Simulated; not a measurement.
Input (wB97M-V/def2-TZVPD):

Input:
```yaml
crystal:
  periodic: [false, false, false]
  atoms:
    - {symbol: Si, position_ang: [0.04390558, -0.06769682, -0.01869154]}
    - {symbol: H, position_ang: [-0.15716933, 1.17845905, -0.86390070]}
    - {symbol: H, position_ang: [-0.74566751, 0.21360056, 1.24825763]}
    - {symbol: H, position_ang: [1.45766956, 0.44463684, 0.60925713]}
    - {symbol: H, position_ang: [-1.16951085, -0.88894093, -0.73193245]}
basis:
  gaussian:
    orbitals: def2-TZVPD
hamiltonian:
  xc: {name: wB97M-V}
total_charge: -1
magnetization: {spin_polarized: true, initial_magnetization: 1}
output: {forces: true}
```

Output:

```
WARN dft: RAYON_NUM_THREADS=1 ignored (pool sized by the plan → 1); use --threads N
Functional definition: wB97M-V
integrals: 0.02 GiB planned
488 factors; their error is unknown
integrals: 0.05 GiB planned
214 factors; integrals over basis functions are off by at most 1.2e-5 eV
mean field: 0.34 GiB planned
mean field evaluation 1: about -7939.5177 eV, gradient 7.2e0 eV
mean field evaluation 2: about -7939.8534 eV, gradient 3.6e0 eV
mean field evaluation 4: about -7939.9290 eV, gradient 2.7e-1 eV
mean field evaluation 8: about -7939.9391 eV, gradient 7.3e-2 eV
mean field evaluation 16: about -7939.9395 eV, gradient 1.5e-4 eV
mean field -7939.93954118 eV, -291.7873962542 hartree, gradient 4.6e-5 eV, S^2 0.753584; 0 other end points of the search recorded, 0 dependent functions left out
the calculation of the forces begins
reference -7939.93958571 eV, -291.7873978905 hartree; 10, 9 occupied and 69, 70 virtual orbitals, 488 factors
Total energy: -7939.93958571 eV, -291.7873978905 hartree
Atom 0 at     0.043906    -0.067697    -0.018692 Å, force    -0.098159     0.151348     0.041788 eV/Å
Atom 1 at    -0.157169     1.178459    -0.863901 Å, force     0.003565    -0.056947     0.049641 eV/Å
Atom 2 at    -0.745668     0.213601     1.248258 Å, force     0.035910    -0.003917    -0.066447 eV/Å
Atom 3 at     1.457670     0.444637     0.609257 Å, force    -0.054722    -0.087913    -0.055407 eV/Å
Atom 4 at    -1.169511    -0.888941    -0.731932 Å, force     0.113406    -0.002570     0.030424 eV/Å
Dipole moment:    -0.005577     0.008600     0.002374 e Å
```
